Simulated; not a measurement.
Complex: C2H2 (SMILES C#C) (first 4 atoms) with C2H2 (SMILES C#C); geometry from B3LYP-D3(BJ)/def2-TZVP, rigid monomers moved along the line of their centres of mass till C2···H7 is 3.81 Å.
(charge 0, multiplicity 1):
```json
[
 {"atom": "C", "x (Å)": "0.7375", "y (Å)": "-0.1307", "z (Å)": "-0.6673"},
 {"atom": "C", "x (Å)": "-0.4347", "y (Å)": "0.0978", "z (Å)": "-0.7500"},
 {"atom": "H", "x (Å)": "1.7786", "y (Å)": "-0.3337", "z (Å)": "-0.5954"},
 {"atom": "H", "x (Å)": "-1.4755", "y (Å)": "0.3007", "z (Å)": "-0.8253"},
 {"atom": "C", "x (Å)": "-0.1860", "y (Å)": "0.0191", "z (Å)": "4.1031"},
 {"atom": "C", "x (Å)": "-0.2710", "y (Å)": "0.0277", "z (Å)": "5.2976"},
 {"atom": "H", "x (Å)": "-0.1106", "y (Å)": "0.0114", "z (Å)": "3.0406"},
 {"atom": "H", "x (Å)": "-0.3463", "y (Å)": "0.0349", "z (Å)": "6.3574"}
]
```

Monomers are frozen at their geometry in the pair; levels with a basis set take the counterpoise correction.

Cores are frozen in the correlated methods.

Run with an electronic-structure code.

**Question.** Estimate the interaction energy that HF/aug-cc-pVDZ returns for this input.

**Answer.** -0.5 kcal/mol
